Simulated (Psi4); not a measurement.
# B3LYP/def2-SVP (sweep point 2) run of SiH2 (SMILES [SiH2])

What is the vertical singlet–triplet gap of SiH2 at B3LYP/def2-SVP (sweep point 2)? The job is set up through a Python script.

Program for the calculation: Psi4 1.11.

### 1 The system as given

SiH2: 3 atoms, total charge 0, spin state singlet. SMILES: `[SiH2]`. Geometry: relaxed at PBE0-D4/def2-TZVP.

Bond lengths: Si1–H2 1.525 Å, Si1–H3 1.525 Å. Angles: H2–Si1–H3 91.2°.

### 2 A single-point energy at B3LYP/def2-SVP (sweep point 2)

File calc.py:

```python
import psi4

psi4.set_memory(1600000000)
psi4.set_num_threads(1)
psi4.core.set_output_file('psi4.out', False)

m = psi4.geometry("""
0 1
Si    -0.491200     0.468600    -0.213600
H      0.840300     0.578600     0.522500
H     -0.349100    -1.047200    -0.308900
symmetry c1
""")

psi4.set_options({
    'basis': 'def2-SVP',
    'puream': True,
    'scf_type': 'pk',
    'dft_radial_points': 99,
    'dft_spherical_points': 590,
})

e = psi4.energy('b3lyp', molecule=m)
print('E =', round(e, 9))
```

Launch:

```
$ python calc.py
```

psi4.out, cut to the lines that bear on the results:

```text
[...]
  Running in c1 symmetry.
[...]
  Nuclear repulsion =    9.956246036569164
[...]
  Multiplicity = 1
[...]
  Nalpha       = 8
  Nbeta        = 8
[...]
    Number of basis functions: 28
[...]
   @RKS iter   1:  -290.52040172222280   -3.53392e-01   5.01163e-03 DIIS/ADIIS
[...]
   @RKS iter   6:  -290.53850137929641   -1.41376e-08   1.25716e-07 DIIS
[...]
    Orbital Energies [Eh]
    ---------------------
    Doubly Occupied:
       1A    -66.130001     2A     -5.298924     3A     -3.666443
       4A     -3.657551     5A     -3.654771     6A     -0.507572
       7A     -0.328293     8A     -0.243232
[...]
  @RKS Final Energy:  -290.53850137929641
   => Energetics <=
    Nuclear Repulsion Energy =              9.9562460365691638
    One-Electron Energy =                -421.6127909556494160
    Two-Electron Energy =                 138.5146308224410063
    DFT Exchange-Correlation Energy =     -17.3965872826571335
    Empirical Dispersion Energy =           0.0000000000000000
    VV10 Nonlocal Energy =                  0.0000000000000000
    Total Energy =                       -290.5385013792964060
[...]
 Multipole Moments:
 ------------------------------------------------------------------------------------
     Multipole            Electronic (a.u.)      Nuclear  (a.u.)        Total (a.u.)
 ------------------------------------------------------------------------------------
 L = 1.  Multiply by 2.5417464519 to convert [e a0] to [Debye]
 Dipole X            :         -1.3201484            1.3986185            0.0784701
 Dipole Y            :          1.1651936           -1.2344223           -0.0692286
 Dipole Z            :         -0.0000000            0.0000000           -0.0000000
 Magnitude           :                                                    0.1046430
[...]
```

The script printed:

```text
E = -290.538501379
```

It took 1.6 s on 1 thread of AMD EPYC 9R45 (Zen 5), shared host; peak memory 0.34 GiB.

### 3 The triplet

File run.py:

```python
import psi4

psi4.set_memory('1600 MB')
psi4.set_num_threads(1)
psi4.set_output_file('output.dat', False)

geom = psi4.geometry("""
0 3
Si    -0.491200     0.468600    -0.213600
H      0.840300     0.578600     0.522500
H     -0.349100    -1.047200    -0.308900
symmetry c1
""")

psi4.set_options(dict(reference='uks', puream=True, scf_type='pk', dft_radial_points=99, dft_spherical_points=590, maxiter=150))

result, w = psi4.energy("b3lyp/def2-SVP", return_wfn=True)
print(f'b3lyp/def2-SVP energy: {result:.10f} Eh')
```

Launch:

```
$ python run.py
```

output.dat:

```text
[...]
  Running in c1 symmetry.
[...]
  Nuclear repulsion =    9.956246036569164
[...]
  Multiplicity = 3
[...]
  Nalpha       = 9
  Nbeta        = 7
[...]
    Number of basis functions: 28
[...]
   @UKS iter   1:  -290.46820972352123   -3.01200e-01   5.70399e-03 DIIS/ADIIS
[...]
   @UKS iter   7:  -290.49189579933613   -2.97882e-09   2.04720e-07 DIIS
[...]
   @S^2 Observed:                2.001423885E+00
[...]
    Orbital Energies [Eh]
    ---------------------
    Alpha Occupied:
       1A    -66.134119     2A     -5.304552     3A     -3.668390
       4A     -3.667911     5A     -3.663317     6A     -0.529068
       7A     -0.340975     8A     -0.295085     9A     -0.198173
    Alpha Virtual:
      10A      0.010227    11A      0.069575    12A      0.158791
      13A      0.315475    14A      0.326853    15A      0.380938
      16A      0.404776    17A      0.410868    18A      0.418830
      19A      0.482306    20A      0.529861    21A      0.672410
      22A      0.826197    23A      1.438251    24A      1.486478
      25A      1.561752    26A      1.631803    27A      2.036449
[...]
  @UKS Final Energy:  -290.49189579933613
   => Energetics <=
    Nuclear Repulsion Energy =              9.9562460365691638
    One-Electron Energy =                -421.5052674582755117
    Two-Electron Energy =                 138.4430557373536601
    DFT Exchange-Correlation Energy =     -17.3859301149834558
    Empirical Dispersion Energy =           0.0000000000000000
    VV10 Nonlocal Energy =                  0.0000000000000000
    Total Energy =                       -290.4918957993361346
[...]
 Multipole Moments:
 ------------------------------------------------------------------------------------
     Multipole            Electronic (a.u.)      Nuclear  (a.u.)        Total (a.u.)
 ------------------------------------------------------------------------------------
 L = 1.  Multiply by 2.5417464519 to convert [e a0] to [Debye]
 Dipole X            :         -1.5909975            1.3986185           -0.1923790
 Dipole Y            :          1.4042311           -1.2344223            0.1698088
 Dipole Z            :          0.0000000            0.0000000            0.0000000
 Magnitude           :                                                    0.2566023
[...]
```

The script printed:

```text
b3lyp/def2-SVP energy: -290.4918957993 Eh
```

Wall time 2.3 s (1 thread of AMD EPYC 9R45 (Zen 5), shared host); peak memory 0.34 GiB.

### 4 Summary of results

At B3LYP/def2-SVP (sweep point 2):

| quantity | value |
| --- | --- |
| singlet: total energy | -290.53850 Eh |
| singlet: dipole moment | 0.27 D |
| singlet: HOMO energy | -6.62 eV |
| singlet: LUMO energy | -3.24 eV |
| singlet: HOMO–LUMO gap | 3.38 eV |
| triplet: total energy | -290.49190 Eh |
| triplet: dipole moment | 0.65 D |
| triplet: HOMO energy (highest over α and β) | -5.39 eV |
| triplet: LUMO energy (lowest over α and β) | -4.54 eV |
| triplet: ⟨S²⟩ | 2.001 |
| vertical energy of the triplet above the singlet | 1.268 eV |

What this shows: At this shape the triplet lies 1.27 eV (122 kJ/mol) above the singlet.
